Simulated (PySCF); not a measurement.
Gas-phase reaction: 2 t-C₂H₂Cl₂ = CCl₄ + C₃H₄ (cyclic)

Method: PySCF energies (xtb for GFN2) plus ideal-gas RRHO corrections (1 bar). † marks an energy on the PBE0/def2-TZVP geometry and frequencies; other levels use their own. MP2 and CCSD(T) freeze the core. All species are closed-shell singlets. B3LYP is the form with VWN-RPA correlation. MP2 isn't extrapolated to the basis-set limit. CCSD(T) isn't extrapolated to the basis-set limit.

```tsv
level	ΔH°(298 K), kJ
B3LYP/def2-TZVP†	207
BLYP/def2-TZVP†	209
CCSD(T)/def2-SVP†	(withheld)
CCSD(T)/def2-TZVPP†	(withheld)
GFN2-xTB	172
MP2/def2-TZVPP†	175
PBE/def2-SVP	(withheld)
PBE/def2-TZVP†	187
PBE0/def2-QZVP†	188
PBE0/def2-SVP†	175
ωB97X-V/def2-TZVP†	(withheld)
```

Fill in the missing entries.


- CCSD(T)/def2-SVP†, ΔH°(298 K), kJ: 184
- CCSD(T)/def2-TZVPP†, ΔH°(298 K), kJ: 192
- PBE/def2-SVP, ΔH°(298 K), kJ: 173
- ωB97X-V/def2-TZVP†, ΔH°(298 K), kJ: 177
